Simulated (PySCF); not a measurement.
# Highest orbital energy against ionisation energy along the noble gases

Calculated with PySCF 2.14, no spin-orbit coupling. Each cell gives −ε(HOMO) / ΔSCF in eV; NIST values include spin-orbit coupling, (s) semi-empirical, (t) theoretical.

```
                                                                                   species              UHF              LDA              PBE             PBE0           r2SCAN  NIST (lowest levels)
  Ne (aug-cc-pCVTZ-DK with one added diffuse shell each of s, p, d, f type, spin-free X2C)  23.144 / 19.665  13.561 / 22.194  13.345 / 21.661  15.996 / 21.452  13.991 / 21.493                21.565
  Ar (aug-cc-pCVTZ-DK with one added diffuse shell each of s, p, d, f type, spin-free X2C)  16.071 / 14.537  10.395 / 15.978  10.274 / 15.694  11.967 / 15.702  10.720 / 15.750                15.760
Xe (aug-cc-pwCVTZ-DK3 with one added diffuse shell each of s, p, d, f type, spin-free X2C)  12.424 / 11.448   8.392 / 12.624   8.238 / 12.328   9.525 / 12.389   8.591 / 12.413                12.130
   Rn (aug-cc-pwCVTZ-DK3 with one added diffuse shell each of s, d, f type, spin-free X2C)  11.639 / 10.747   7.921 / 11.921   7.742 / 11.606   8.947 / 11.661   8.074 / 11.655                10.748
```

Problem. How far is −ε(HOMO) from ΔSCF on average for each method, and why?

Solution. UHF 1.72 eV; LDA -5.61 eV; PBE -5.42 eV; PBE0 -3.69 eV; r2SCAN -4.98 eV. Hartree-Fock orbital energies lack relaxation and so exceed the ΔSCF value; semilocal functionals have convex E(N) from self-interaction, so their HOMO lies far too high; exact exchange moves hybrids part of the way back.
